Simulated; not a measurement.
A trace of molecular dynamics of C4H5ClO (11 atoms, charge 0, multiplicity 1).

Level of theory: UKS PBE/STO-3G.

```yaml
ensemble: NVT, Langevin thermostat
set_temperature: 500 K
friction: 0.01 /fs
seed: 867241
```

```json
{"time (fs)": "0.0", "T (K)": "455", "potential energy less start (eV)": "0.000"}
{"time (fs)": "9.0", "T (K)": "869", "potential energy less start (eV)": "-0.659"}
{"time (fs)": "18.0", "T (K)": "936", "potential energy less start (eV)": "0.918"}
{"time (fs)": "27.0", "T (K)": "1164", "potential energy less start (eV)": "4.724"}
{"time (fs)": "36.0", "T (K)": "33321", "potential energy less start (eV)": "16.653"}
{"time (fs)": "45.0", "T (K)": "24673", "potential energy less start (eV)": "21.110"}
{"time (fs)": "54.0", "T (K)": "22546", "potential energy less start (eV)": "21.375"}
{"time (fs)": "63.0", "T (K)": "46295", "potential energy less start (eV)": "22.788"}
{"time (fs)": "72.0", "T (K)": "39807", "potential energy less start (eV)": "22.817"}
{"time (fs)": "81.0", "T (K)": "227826", "potential energy less start (eV)": "27.668"}
{"time (fs)": "90.0", "T (K)": "189997", "potential energy less start (eV)": "28.418"}
{"time (fs)": "99.0", "T (K)": "158035", "potential energy less start (eV)": "29.138"}
{"time (fs)": "108.0", "T (K)": "131668", "potential energy less start (eV)": "30.323"}
{"time (fs)": "117.0", "T (K)": "110007", "potential energy less start (eV)": "30.318"}
{"time (fs)": "126.0", "T (K)": "95096", "potential energy less start (eV)": "29.311"}
{"time (fs)": "135.0", "T (K)": "79318", "potential energy less start (eV)": "29.622"}
{"time (fs)": "144.0", "T (K)": "66652", "potential energy less start (eV)": "30.526"}
{"time (fs)": "153.0", "T (K)": "56302", "potential energy less start (eV)": "30.492"}
{"time (fs)": "162.0", "T (K)": "46905", "potential energy less start (eV)": "30.398"}
{"time (fs)": "171.0", "T (K)": "39216", "potential energy less start (eV)": "30.283"}
{"time (fs)": "180.0", "T (K)": "31216", "potential energy less start (eV)": "30.360"}
{"time (fs)": "189.0", "T (K)": "25771", "potential energy less start (eV)": "30.223"}
{"time (fs)": "198.0", "T (K)": "21751", "potential energy less start (eV)": "30.165"}
{"time (fs)": "207.0", "T (K)": "17937", "potential energy less start (eV)": "30.327"}
{"time (fs)": "216.0", "T (K)": "15757", "potential energy less start (eV)": "29.787"}
{"time (fs)": "225.0", "T (K)": "13304", "potential energy less start (eV)": "30.234"}
{"time (fs)": "234.0", "T (K)": "11057", "potential energy less start (eV)": "29.706"}
{"time (fs)": "243.0", "T (K)": "9762", "potential energy less start (eV)": "29.151"}
{"time (fs)": "252.0", "T (K)": "8810", "potential energy less start (eV)": "28.014"}
{"time (fs)": "261.0", "T (K)": "8959", "potential energy less start (eV)": "25.597"}
{"time (fs)": "270.0", "T (K)": "7364", "potential energy less start (eV)": "25.924"}
```

**Question.** Can this run be trusted? Judge the integration.

**Answer.** The temperature shot up to 230000 K, far beyond the bath's, so the integration failed: the time step of 3 fs is too long for the fastest motions that this run met, and the later frames carry no physical meaning.

The run took 11 min on 1 CPU thread of a shared host.
